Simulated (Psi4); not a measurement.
# PBE/def2-SVP (sweep point 8) run of B2H5F (diborane mono F)

What is the vertical ionisation energy of B2H5F (diborane mono F) at PBE/def2-SVP (sweep point 8)? Input form: a Python script.

The calculation is run with Psi4 1.11.

## Step 1: The molecule

B2H5F has 8 atoms, charge 0, and is taken as a singlet. The shape is that of a GFN2-xTB optimisation.

Bond lengths: B1–F2 1.338 Å, B1–B5 1.826 Å, B1–H3 1.176 Å, H4–B5 1.301 Å, B5–H6 1.171 Å, B5–H7 1.171 Å, B5–H8 1.304 Å. Some angles: F2–B1–B5 119.3°, F2–B1–H3 116.1°, H3–B1–B5 124.6°, B1–B5–H4 48.0°, B1–B5–H6 121.4°, B1–B5–H7 119.5°, B1–B5–H8 47.8°, H4–B5–H6 110.9°, H4–B5–H7 109.0°, H4–B5–H8 95.7°.

## Step 2: The energy at PBE/def2-SVP (sweep point 8)

File job.py:

```python
import psi4

psi4.set_memory('1600 MB')
psi4.set_num_threads(1)
psi4.core.set_output_file('b2fh5.out', False)

geom = psi4.geometry("""
0 1
B     -0.132740     0.873720    -0.200550
F     -0.261260     1.211590    -1.488750
H     -0.202250     1.754750     0.574700
H      0.963800     0.091750    -0.022450
B      0.136330    -0.877150     0.242810
H      0.194480    -1.712330    -0.575730
H      0.248600    -1.176790     1.369710
H     -0.946950    -0.165540     0.100260
units angstrom
symmetry c1
""")

options = {'basis': 'def2-SVP', 'puream': True, 'scf_type': 'pk', 'dft_radial_points': 99, 'dft_spherical_points': 590}
psi4.set_options(options)

result, w = psi4.energy("pbe", molecule=geom, return_wfn=True)
print(f'total energy {result:.8f} hartree = {result * 27.211386:.5f} eV')
for k, v in sorted(psi4.core.scalar_variables().items()):
    print(f'{k:45s} {v:18.10f}')
```

Launch:

```sh
$ python job.py
```

b2fh5.out, shortened:

```text
[...]
  Running in c1 symmetry.
[...]
  Nuclear repulsion =   63.204315823451680
[...]
  Multiplicity = 1
[...]
  Nalpha       = 12
  Nbeta        = 12
[...]
    Number of basis functions: 67
[...]
   @RKS iter   1:  -152.10167894311488   -3.16130e-01   7.06350e-03 DIIS/ADIIS
[...]
   @RKS iter   8:  -152.26071731671843   -2.52102e-08   5.72376e-07 DIIS
[...]
    Orbital Energies [Eh]
    ---------------------
    Doubly Occupied:
       1A    -24.268227     2A     -6.598057     3A     -6.529533
       4A     -1.087657     5A     -0.603432     6A     -0.472041
       7A     -0.426573     8A     -0.415337     9A     -0.381787
      10A     -0.341745    11A     -0.315246    12A     -0.303380
[...]
  @RKS Final Energy:  -152.26071731671843
   => Energetics <=
    Nuclear Repulsion Energy =             63.2043158234516795
    One-Electron Energy =                -332.9870317180674419
    Two-Electron Energy =                 137.7579155589230595
    DFT Exchange-Correlation Energy =     -20.2359169810257349
    Empirical Dispersion Energy =           0.0000000000000000
    VV10 Nonlocal Energy =                  0.0000000000000000
    Total Energy =                       -152.2607173167184271
[...]
 Multipole Moments:
 ------------------------------------------------------------------------------------
     Multipole            Electronic (a.u.)      Nuclear  (a.u.)        Total (a.u.)
 ------------------------------------------------------------------------------------
 L = 1.  Multiply by 2.5417464519 to convert [e a0] to [Debye]
 Dipole X            :         -0.6547618            0.6706130            0.0158512
 Dipole Y            :          3.1377083           -3.1401879           -0.0024796
 Dipole Z            :         -3.5260525            3.7714057            0.2453532
 Magnitude           :                                                    0.2458772
[...]
```

On the terminal:

```text
total energy -152.26071732 hartree = -4143.22515 eV
CURRENT ENERGY                                   -152.2607173167
CURRENT REFERENCE ENERGY                         -152.2607173167
DD SOLVATION ENERGY                                 0.0000000000
DFT FUNCTIONAL TOTAL ENERGY                      -152.2607173167
DFT TOTAL ENERGY                                 -152.2607173167
DFT VV10 ENERGY                                     0.0000000000
DFT XC ENERGY                                     -20.2359169810
GRID ELECTRONS ALPHA                               12.0000004563
GRID ELECTRONS BETA                                12.0000004563
GRID ELECTRONS TOTAL                               24.0000009127
NUCLEAR REPULSION ENERGY                           63.2043158235
ONE-ELECTRON ENERGY                              -332.9870317181
PCM POLARIZATION ENERGY                             0.0000000000
PE ENERGY                                           0.0000000000
SCF ITERATION ENERGY                             -152.2607173167
SCF ITERATIONS                                      8.0000000000
SCF TOTAL ENERGY                                 -152.2607173167
TWO-ELECTRON ENERGY                               137.7579155589
XC GRID RADIAL POINTS                              99.0000000000
XC GRID SPHERICAL POINTS                          590.0000000000
XC GRID TOTAL POINTS                           442761.0000000000
```

Wall time 13 s (1 thread of Intel Xeon Platinum 8259CL at 2.50GHz (Skylake/Cascade Lake), shared host); peak memory 1.1 GiB.

## Step 3: The doublet cation, same level

File job.py:

```python
import psi4

psi4.set_memory('1600 MB')
psi4.set_num_threads(1)
psi4.set_output_file('b2fh5.out', False)

molecule = psi4.geometry("""
1 2
B     -0.132740     0.873720    -0.200550
F     -0.261260     1.211590    -1.488750
H     -0.202250     1.754750     0.574700
H      0.963800     0.091750    -0.022450
B      0.136330    -0.877150     0.242810
H      0.194480    -1.712330    -0.575730
H      0.248600    -1.176790     1.369710
H     -0.946950    -0.165540     0.100260
units angstrom
symmetry c1
""")

psi4.set_options({
    'basis': 'def2-SVP',
    'reference': 'uks',
    'puream': True,
    'scf_type': 'pk',
    'dft_radial_points': 99,
    'dft_spherical_points': 590,
    'maxiter': 150,
})

E, wfn = psi4.energy('pbe', return_wfn=True)
print(f'total energy {E:.8f} hartree = {E * 27.211386:.5f} eV')
```

Launch:

```sh
$ python job.py
```

b2fh5.out, shortened:

```text
[...]
  Running in c1 symmetry.
[...]
  Nuclear repulsion =   63.204315823451680
[...]
  Multiplicity = 2
[...]
  Nalpha       = 12
  Nbeta        = 11
[...]
    Number of basis functions: 67
[...]
   @UKS iter   1:  -151.61904817074694    1.66501e-01   7.61990e-03 DIIS/ADIIS
[...]
   @UKS iter  21:  -151.82466659951055   -4.73862e-08   8.50643e-08 DIIS
[...]
   @S^2 Observed:                7.524113852E-01
[...]
    Orbital Energies [Eh]
    ---------------------
    Alpha Occupied:
       1A    -24.556339     2A     -6.883150     3A     -6.820192
       4A     -1.365866     5A     -0.877846     6A     -0.748486
       7A     -0.702652     8A     -0.689009     9A     -0.671160
      10A     -0.605371    11A     -0.605262    12A     -0.591736
    Alpha Virtual:
      13A     -0.320457    14A     -0.208947    15A     -0.178695
      16A     -0.154852    17A     -0.098281    18A     -0.081182
      19A     -0.071709    20A     -0.038481    21A     -0.015408
      22A      0.001548    23A      0.019298    24A      0.054363
      25A      0.072031    26A      0.131453    27A      0.142015
[...]
  @UKS Final Energy:  -151.82466659951055
   => Energetics <=
    Nuclear Repulsion Energy =             63.2043158234516795
    One-Electron Energy =                -326.3432342905056771
    Two-Electron Energy =                 131.1841440735576612
    DFT Exchange-Correlation Energy =     -19.8698922060142209
    Empirical Dispersion Energy =           0.0000000000000000
    VV10 Nonlocal Energy =                  0.0000000000000000
    Total Energy =                       -151.8246665995105502
[...]
 Multipole Moments:
 ------------------------------------------------------------------------------------
     Multipole            Electronic (a.u.)      Nuclear  (a.u.)        Total (a.u.)
 ------------------------------------------------------------------------------------
 L = 1.  Multiply by 2.5417464519 to convert [e a0] to [Debye]
 Dipole X            :         -0.4830678            0.6706130            0.1875452
 Dipole Y            :          2.3376344           -3.1401879           -0.8025535
 Dipole Z            :         -2.5479961            3.7714057            1.2234096
 Magnitude           :                                                    1.4751259
[...]
```

On the terminal:

```text
total energy -151.82466660 hartree = -4131.35961 eV
```

Wall time 39 s (1 thread of Intel Xeon Platinum 8259CL at 2.50GHz (Skylake/Cascade Lake), shared host); peak memory 1.1 GiB.

## Step 4: Outcome

At PBE/def2-SVP (sweep point 8):

| quantity | value |
| --- | --- |
| singlet B2H5F: total energy | -152.26072 Eh |
| singlet B2H5F: dipole moment | 0.62 D |
| singlet B2H5F: HOMO energy | -8.26 eV |
| singlet B2H5F: LUMO energy | -1.65 eV |
| singlet B2H5F: HOMO–LUMO gap | 6.61 eV |
| doublet cation: total energy | -151.82467 Eh |
| doublet cation: HOMO energy (highest over α and β) | -15.58 eV |
| doublet cation: LUMO energy (lowest over α and β) | -15.45 eV |
| doublet cation: ⟨S²⟩ | 0.752 |
| vertical ionisation energy (to the doublet cation) | 11.866 eV |

The vertical ionisation energy comes to 11.87 eV (274 kcal/mol). The negative HOMO energy of the first species, 8.26 eV, lies 3.61 eV below that difference.
